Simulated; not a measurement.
**How the smallest direct gap on the k points sampled of 4H SiC moves with the method**

No measured value is used here.

```csv
level (code),value (eV),cell (Å³/atom)
PBE,3.32,10.36
PBE-D4,3.35,10.30
r²SCAN+rVV10,(withheld),10.30
B3LYP (VWN-RPA form),5.02,10.36
Hartree–Fock,11.16,10.36
```

### Question
Some entries are withheld; supply them.

### Answer

- r²SCAN+rVV10, value (eV): 3.75

At these levels the smallest gap is indirect and lower: PBE 2.20, PBE-D4 2.23, r²SCAN+rVV10 2.57, B3LYP (VWN-RPA form) 3.82, Hartree–Fock 9.62 eV. Computed values are for a static lattice.  Values are at the measured cell; PBE-D4 at the level's own equilibrium cell; r²SCAN+rVV10 at the level's own relaxed cell. Cutoffs and k meshes differ between the levels. The program's density-functional and Hartree–Fock values are scalar-relativistic unless marked +SOC, with PAW data made under PBE.
